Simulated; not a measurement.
**One elementary step**

Start structure (CH₃FOS, singlet), relaxed at PBE0-D4/def2-TZVP:

```csv
atom,x (Å),y (Å),z (Å)
H1,-0.8990,0.6493,-0.0568
O2,-0.4521,0.5765,-0.9341
C3,0.5981,-0.1881,-0.8454
H4,1.1023,-0.2780,-1.8073
S5,1.1747,-0.9591,0.4752
H6,-0.3649,-0.1724,1.5564
F7,-1.1590,0.3719,1.6121
```

The step: CH₂OS ([OH][CH][S]) + HF → CH₂OS ([O][CH][SH]) + HF; bonds formed: H1–F7, S5–H6; bonds broken: H1–O2, H6–F7. Basis: def2-TZVPP and def2-QZVPP; cores frozen in the correlated methods. Extrapolation: Hartree–Fock as exp(−7.88 √X), correlation as X^−2.97. Energies below are by CCSD(T) at an estimated basis limit (MP2 extrapolated from triple and quadruple zeta, plus CCSD(T) − MP2 in triple zeta).

Problem. What are the electronic barrier and the energy of the step, from the start structure to the end structure? (To be estimated.)

Solution. The calculation gives: Barrier 52.6 kJ/mol; step energy -2.7 kJ/mol (downhill); reverse barrier, their difference, 55.3 kJ/mol. Barrier and step energy count from the start structure, the reverse barrier from the end structure.

The saddle point: One imaginary mode of 1252i cm⁻¹.
```
 pair  start (Å)  saddle (Å)  end (Å)
H1–F7       1.71        1.18     0.95
S5–H6       2.04        1.53     1.35
H1–O2       0.99        1.17     1.63
H6–F7       0.96        1.27     2.09
```

Zero-point energy (harmonic, PBE0-D4): ZPE is 117.1 kJ/mol at the start and 101.2 kJ/mol at the saddle, so the barrier goes from 52.6 to 36.8 kJ/mol.

T1 diagnostic: at most 0.019.

Labels in which every atom is bracketed show which atoms are joined, not bond orders.

For scale, one of the runs: CCSD(T)/def2-TZVPP, 177 basis functions, launched by `dft run in.yaml --threads 2 --pin off --events-out ev --progress --plain --max-ram 4352MiB`. Hardware: 2 CPU threads of an AMD EPYC 9R45, shared host. Wall time 20 s; peak host memory 1.7 GiB.
